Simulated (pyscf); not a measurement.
**Elimination: H₃C–C≡C–CH₃ → H₂C=C=C=CH₂ + hydrogen (H₂)**

Gas phase, singlet surface, charge 0. Bonds broken: C1–H7, C4–H8. Bonds formed: H7–H8. Optimised with ωB97X-D3(BJ)/def2-SVP in PySCF.

Transition state (Å):

```xyz
10

C      0.4449    -1.2011     1.7213
C      1.3203    -0.5579     0.8821
C      1.2419     0.2967    -0.0249
C      0.2423     1.0173    -0.6297
H      0.1541    -2.2405     1.5204
H      0.3666    -0.8957     2.7729
H     -0.7982    -0.3655     1.0337
H     -0.8567     0.2781     0.3508
H      0.0955     2.0748    -0.3742
H     -0.1173     0.7296    -1.6262
```

One imaginary mode, 1165i cm⁻¹; descent along it reached the two sides named.

```json
[
 {"bond": "C1–H7", "change": "breaks", "reactant side (Å)": "1.101", "saddle": "1.648", "product side": "3.6"},
 {"bond": "C4–H8", "change": "breaks", "reactant side (Å)": "1.101", "saddle": "1.648", "product side": "3.6"},
 {"bond": "H7–H8", "change": "forms", "reactant side (Å)": "4.9", "saddle": "0.940", "product side": "0.760"}
]
```

Electronic energies relative to the reactant's lowest minimum found (kcal/mol):

```
level                   barrier  reaction energy  reverse barrier
----------------------  -------  ---------------  ---------------
ωB97X-D3(BJ)/def2-TZVP     93.8            +52.5             41.2
PBE/def2-TZVP              78.9            +43.0             35.9
r²SCAN/def2-TZVP           82.6            +44.8             37.8
B3LYP-D3(BJ)/def2-TZVP     84.6            +44.1             40.5
PBE0-D3(BJ)/def2-TZVP      87.6            +50.2             37.4
M06-2X/def2-TZVP           92.9            +49.6             43.3
ωB97M-D3(BJ)/def2-TZVP     90.7            +50.4             40.4
HF/def2-TZVP              116.9            +54.0             62.9
```

With ωB97M-D3(BJ)/def2-TZVP energies and thermal terms (ideal gas, 1 atm, RRHO with modes under 100 cm⁻¹ raised to 100, one conformer, R ln 2 added to the entropy of H₃C–C≡C–CH₃, whose slightly twisted geometry was counted as chiral although its methyl groups turn almost freely; this raises every ΔG‡ and ΔG by RT ln 2), in kcal/mol:

```json
[
 {"T (K)": "298", "ΔH‡": "84.3", "ΔG‡": "85.5", "ΔH": "+42.9", "ΔG": "+35.3"},
 {"T (K)": "600", "ΔH‡": "84.3", "ΔG‡": "86.8", "ΔH": "+44.2", "ΔG": "+27.0"},
 {"T (K)": "900", "ΔH‡": "84.5", "ΔG‡": "87.9", "ΔH": "+44.6", "ΔG": "+18.3"},
 {"T (K)": "1200", "ΔH‡": "84.6", "ΔG‡": "89.1", "ΔH": "+44.6", "ΔG": "+9.5"}
]
```

This saddle turned up in a search for another step; its sides and bond changes are read from the two ends of the descent. H₃C–C≡C–CH₃ lies 7.9 kcal/mol over its isomer H₂C=CH–CH=CH₂ (electronic energy, ωB97M-D3(BJ)/def2-TZVP). H₂C=C=C=CH₂ lies 7.2 kcal/mol over its isomer HC≡C–CH=CH₂ (electronic energy, ωB97M-D3(BJ)/def2-TZVP). This is the saddle that the search found; another between the same sides may lie lower.
